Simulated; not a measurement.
# B3LYP/cc-pVDZ run of [C3H7]+ (SMILES C[CH+]C)

What is the vertical ionisation energy of [C3H7]+ at B3LYP/cc-pVDZ? 

The results are computed with an electronic-structure code.

### 1 The molecule

The species is [C3H7]+ (10 atoms), meant as a singlet with charge +1. As SMILES, `C[CH+]C`. The shape is that of a PBE0-D4/def2-TZVP optimisation.

Bond lengths: C1–C2 1.428 Å, C2–C3 1.428 Å, C1–H4 1.119 Å, C1–H5 1.095 Å, C1–H6 1.088 Å, C2–H7 1.093 Å, C3–H8 1.095 Å, C3–H9 1.088 Å, C3–H10 1.119 Å. Some angles: C1–C2–C3 125.9°, C1–C2–H7 117.1°, C3–C2–H7 117.1°, C2–C1–H4 100.7°, C2–C1–H5 113.3°, C2–C1–H6 115.7°, C2–C3–H8 113.2°, C2–C3–H9 115.7°, C2–C3–H10 100.8°, H4–C1–H5 102.4°.

### 2 The energy at B3LYP/cc-pVDZ

input.yaml reads:

```yaml
crystal:
  periodic: [false, false, false]
  atoms:
    - {symbol: C, position_ang: [-0.816200, 0.873400, -0.464500]}
    - {symbol: C, position_ang: [0.173500, -0.154700, -0.422500]}
    - {symbol: C, position_ang: [0.696200, -0.765000, 0.757600]}
    - {symbol: H, position_ang: [-1.706300, 0.291700, -0.812700]}
    - {symbol: H, position_ang: [-0.666300, 1.585500, -1.282300]}
    - {symbol: H, position_ang: [-1.064400, 1.329300, 0.491900]}
    - {symbol: H, position_ang: [0.566100, -0.506600, -1.379700]}
    - {symbol: H, position_ang: [0.930700, -1.826500, 0.627300]}
    - {symbol: H, position_ang: [0.174400, -0.528000, 1.682600]}
    - {symbol: H, position_ang: [1.712300, -0.299100, 0.802300]}
basis:
  gaussian: {orbitals: cc-pVDZ}
total_charge: 1
magnetization: {spin_polarized: false}
hamiltonian: {xc: {name: B3LYP}}
accuracy: high
output: {orbitals: {seedname: orbitals}}
```

Command:

```
$ dft run input.yaml --threads 1 --pin off --max-ram 2610MiB --events-out events.jsonl --progress --plain --runs-dir runs
```

Standard output:

```text
Warning: RAYON_NUM_THREADS=1 ignored (pool sized by the plan → 1); use --threads N
Functional definition: B3LYP
  name "B3LYP"
  parameter a0 = 0.2
  parameter ax = 0.72
  parameter ac = 0.81
  exchange = (1 - a0 - ax)*slater_x + ax*b88_x + a0*exact_x
  correlation = (1 - ac)*vwn_rpa_c + ac*lyp_c
1896 factors; integrals over basis functions are off by at most 3.4e-9 eV
mean field evaluation 1: about -3205.9993 eV, gradient 6.6e1 eV
mean field evaluation 2: about -3204.8046 eV, gradient 6.7e1 eV
mean field evaluation 4: about -3216.7094 eV, gradient 2.9e0 eV
mean field evaluation 8: about -3216.7224 eV, gradient 4.4e-2 eV
mean field evaluation 16: about -3216.7224 eV, gradient 1.2e-6 eV
mean field -3216.72239766 eV, -118.2123677411 hartree, gradient 2.6e-8 eV, S^2 0.000000; 0 other end points of the search recorded, 0 dependent functions left out
reference -3216.72243369 eV, -118.2123690653 hartree; 12, 12 occupied and 65, 65 virtual orbitals, 1896 factors
Total energy: -3216.72243369 eV, -118.2123690653 hartree
```

It took 4.8 s on 1 thread of Arm Neoverse V1, shared host; peak memory 0.21 GiB.

### 3 Doublet [C3H7]2+

molecule.yaml reads:

```yaml
crystal:
  periodic: [false, false, false]
  atoms:
    - {symbol: C, position_ang: [-0.816200, 0.873400, -0.464500]}
    - {symbol: C, position_ang: [0.173500, -0.154700, -0.422500]}
    - {symbol: C, position_ang: [0.696200, -0.765000, 0.757600]}
    - {symbol: H, position_ang: [-1.706300, 0.291700, -0.812700]}
    - {symbol: H, position_ang: [-0.666300, 1.585500, -1.282300]}
    - {symbol: H, position_ang: [-1.064400, 1.329300, 0.491900]}
    - {symbol: H, position_ang: [0.566100, -0.506600, -1.379700]}
    - {symbol: H, position_ang: [0.930700, -1.826500, 0.627300]}
    - {symbol: H, position_ang: [0.174400, -0.528000, 1.682600]}
    - {symbol: H, position_ang: [1.712300, -0.299100, 0.802300]}
basis:
  gaussian: {orbitals: cc-pVDZ}
total_charge: 2
magnetization: {spin_polarized: true, initial_magnetization: 1}
hamiltonian: {xc: {name: B3LYP}}
accuracy: high
output: {orbitals: {seedname: orbitals}}
```

Command:

```
$ dft run molecule.yaml --threads 1 --pin off --max-ram 2610MiB --events-out events.jsonl --progress --plain --runs-dir runs
```

Standard output, cut to the lines that bear on the results:

```text
Warning: RAYON_NUM_THREADS=1 ignored (pool sized by the plan → 1); use --threads N
[... 7 set-up lines as earlier in the session ...]
1896 factors; integrals over basis functions are off by at most 3.4e-9 eV
mean field evaluation 1: about -3184.1529 eV, gradient 5.1e1 eV
mean field evaluation 2: about -3184.7455 eV, gradient 4.9e1 eV
mean field evaluation 4: about -3197.3350 eV, gradient 3.0e0 eV
mean field evaluation 8: about -3197.5497 eV, gradient 1.8e-1 eV
mean field evaluation 16: about -3197.5521 eV, gradient 4.9e-3 eV
mean field evaluation 32: about -3197.5521 eV, gradient 7.1e-7 eV
mean field -3197.55212910 eV, -117.5078733657 hartree, gradient 6.1e-8 eV, S^2 0.754379; 4 other end points of the search recorded, 0 dependent functions left out
reference -3197.55216243 eV, -117.5078745907 hartree; 12, 11 occupied and 65, 66 virtual orbitals, 1896 factors
Total energy: -3197.55216243 eV, -117.5078745907 hartree
```

Wall time 15 s (1 thread of Arm Neoverse V1, shared host); peak memory 0.3 GiB.

### 4 Summary of results

Level: B3LYP/cc-pVDZ.

```
                                            quantity          value
                       singlet [C3H7]+: total energy  -118.21237 Eh
                        singlet [C3H7]+: HOMO energy      -16.48 eV
                        singlet [C3H7]+: LUMO energy       -9.38 eV
                      singlet [C3H7]+: HOMO–LUMO gap        7.10 eV
                      doublet [C3H7]2+: total energy  -117.50787 Eh
doublet [C3H7]2+: HOMO energy (highest over α and β)      -23.66 eV
 doublet [C3H7]2+: LUMO energy (lowest over α and β)      -21.86 eV
                              doublet [C3H7]2+: ⟨S²⟩          0.754
vertical ionisation energy (to the doublet dication)      19.170 eV
```

What this shows: The vertical ionisation energy comes to 19.17 eV (1850 kJ/mol). −ε(HOMO) before ionisation, 16.48 eV, is 2.69 eV below this ionisation energy.
